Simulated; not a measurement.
Eight cases of atomisation energy with Al to Br (electronic energies, kcal/mol), geometries: B3LYP-D3(BJ)/def2-TZVP. Functionals by the program in def2-TZVPD; columns hold the difference against the high level (AFQMC by cisd_afqmc): A = CCSD(T)/CBS(cc-pV(Q+d)Z,cc-pV(5+d)Z) + [CCSDT(Q) - CCSD(T)]/cc-pV(5+d)Z + [CCSDTQ - CCSDT(Q)]/cc-pV(D+d)Z + core + X2C; B = CCSD(T)/CBS(cc-pV(Q+d)Z,cc-pV(5+d)Z) + [CCSDT(Q) - CCSD(T)]/cc-pV(D+d)Z + core + X2C; C = CCSD(T)/CBS(cc-pV(Q+d)Z,cc-pV(5+d)Z) + [CCSDT(Q) - CCSD(T)]/cc-pV(T+d)Z + core + X2C; D = CCSD(T)/CBS(cc-pV(T+d)Z,cc-pV(Q+d)Z) + [CCSDT(Q) - CCSD(T)]/cc-pV(D+d)Z + core + X2C; E = CCSD(T)/CBS(cc-pVQZ,cc-pV5Z) + [CCSDT(Q) - CCSD(T)]/cc-pVQZ + [CCSDTQ - CCSDT(Q)]/cc-pVDZ; F = CCSD(T)/CBS(cc-pVTZ,cc-pVQZ) + [CCSDT(Q) - CCSD(T)]/cc-pVDZ. The cases were drawn at random from those of this class that have a high level and all functionals, leaving out states under which another spin lies or may lie. Left out are anions, K, Ca, elements past Kr, ionisation of Li, Na and Mg, pi-pi* triplets of linear molecules and other triplets made from a closed-shell parent. Runs that doubt their state, and full CI more than 15 mEh from coupled cluster, are set aside; a case stays where another high level and all functionals remain. AFQMC serves as high level only in triple zeta or larger, with a steady walk, a bar under 0.8 kcal/mol and agreement with other high levels or trials where they ran; where none ran, an unstable determinant or (outside 3d species) a high T1 diagnostic also bars it, so strongly correlated cases are thinned. No case was kept or dropped by the size of a functional's miss. Each difference is the functional minus the high level; affinities count positive where energy is released, gaps as the second state minus the first. Open shells are spin-unrestricted; no spin-orbit coupling. Correlated methods leave the cores frozen (noble-gas shells, and filled d and f shells in the p block). Rows without X2C or -DK are non-relativistic. CBS(X,Y): correlation extrapolated as X^-3, Hartree-Fock from the larger set (Q,5: extrapolated as (X+1)exp(-9√X)). A bracket is a step between two methods taken in the basis named. The functionals are non-relativistic, so their misses hold any scalar relativity. 'core' is core correlation in cc-pwCVTZ (1s frozen past Ne), 'X2C' scalar relativity in cc-pVTZ-DK, both at CCSD(T). Where a partner has so few electrons that a lower coupled-cluster level is exact, that level stands in. Spin-orbit terms, left out, reach several kcal/mol for Br and I, and more for heavier atoms. The restricted determinant of P2 (P#P, singlet) is unstable towards broken spin symmetry in at least one set run. The spin of Cl2Si (Cl[Si]Cl, triplet) was assumed, and the state is the lowest solution found for it.

```csv
case,level,value
"C2H4Cl (SMILES [CH2]CCl, doublet)",D,584.1
"P2 (phosphanylidynephosphane, SMILES P#P)",A,117.1
"C2H4OS (1,3-oxathietane, SMILES S1COC1)",D,712.6
"CBr3F (tribromo(fluoro)methane, SMILES FC(Br)(Br)Br)",F,311.3
"SiCl2 (SMILES Cl[Si]Cl, triplet)",B,154.6
"CH3Cl (chloromethane, SMILES ClC)",C,396.0
"AsH2 (SMILES [AsH2], doublet)",E,139.4
"H3SiO3F (fluoro(trihydroxy)silane, SMILES O[Si](O)(O)F)",D,824.3
```

Predict the difference of PBE, B3LYP, CAM-B3LYP for each case and sum up.


```tsv
case	PBE	B3LYP	CAM-B3LYP
C2H4Cl (SMILES [CH2]CCl, doublet)	12.2	-3.4	-0.9
P2 (phosphanylidynephosphane, SMILES P#P)	4.9	-0.9	-5.5
C2H4OS (1,3-oxathietane, SMILES S1COC1)	19.1	-10.7	-5.0
CBr3F (tribromo(fluoro)methane, SMILES FC(Br)(Br)Br)	23.7	-12.7	-10.1
SiCl2 (SMILES Cl[Si]Cl, triplet)	7.3	-7.2	-6.7
CH3Cl (chloromethane, SMILES ClC)	3.7	-3.7	-2.3
AsH2 (SMILES [AsH2], doublet)	1.6	5.3	5.1
H3SiO3F (fluoro(trihydroxy)silane, SMILES O[Si](O)(O)F)	-5.7	-24.5	-11.4
```
PBE: mean +8.4, mean absolute 9.8, median absolute 6.5, largest +23.7; B3LYP: mean -7.2, mean absolute 8.5, median absolute 6.2, largest -24.5; CAM-B3LYP: mean -4.6, mean absolute 5.9, median absolute 5.3, largest -11.4 kcal/mol. PBE lies above in 7 and below in 1 of the eight.
